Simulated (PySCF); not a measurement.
An unknown is described by computed data only.

Elements present: C, Cl, F and H. Monoisotopic mass: 79.9829 u.

- 1H NMR: chemical shifts (computed TMS as zero) by class: 7.11 (1 H), 5.54 (1 H) ppm [GIAO PBE0/pcSseg-1]
- 13C NMR: chemical shifts (computed TMS as zero) by class: 159.6 (1 C), 114.1 (1 C) ppm [GIAO PBE0/pcSseg-1]
- Rotational structure: rotational constants A, B, C: 16.761, 3.680, 3.017 GHz [GFN2-xTB]
- NMR, other nuclei: isotropic shieldings of nuclei other than C and H, by class: 293 (1 F), 809 (1 Cl) ppm [GIAO PBE0/pcSseg-1]
- Dipole: 2.25 D [PBE0/pcSseg-1]

The electronic properties come from PySCF, for the isolated species, density fitting. Levels stand in brackets. Geometry: GFN2-xTB; no solvent, vibrations or thermal averaging. Each NMR value is the plain mean over a class of atoms that symmetry, rotation or inversion makes alike.

Question: Which formula fits the mass and the elements?

Answer: C2H2ClF (calculated 79.9829). No other formula that holds each of these elements comes within 0.0003 u with a fitting electron parity and a possible valence count.

Question: What is the compound? Reason from the data.

Answer: Numbering: `[F:1]/[CH:2]=[CH:3]\[Cl:4]`. Its formula, C2H2ClF, gives 1 degree of unsaturation: 0 rings and 1 π bond in the structure found. 2 carbons fall into 2 classes; from least to most shielded: vinylic C–F carbon [C2] (159.6 ppm), vinylic C–Cl carbon [C3] (114.1 ppm). Hydrogen classes from least to most shielded: 1 H on a vinylic C–F carbon, C2 (7.11 ppm), 1 H on a vinylic C–Cl carbon, C3 (5.54 ppm). The other shieldings belong to: 293 ppm, vinyl fluorine [F1]; 809 ppm, vinyl chlorine [Cl4]. The optimised geometry has point group Cs and is an asymmetric top. Structure: cis-1-chloro-2-fluoroethylene (`F/C=C\Cl`). Computed isomers that give other values at the same levels: `C=C(F)Cl` (rotational constant A: 10.728 GHz; this holds for the one conformer computed); `F/C=C/Cl` (rotational constant A: 55.190 GHz; this holds for the one conformer computed). The assignments are read from this structure; whether some other isomer fits the data as well wasn't checked.

Timing: 3 timed runs behind this (inputs of 6 atoms) needed 4.5 to 6 s of wall time each, on one thread (processor not recorded). Of these: PBE0/pcSseg-1 NMR shielding, 5.4 s.
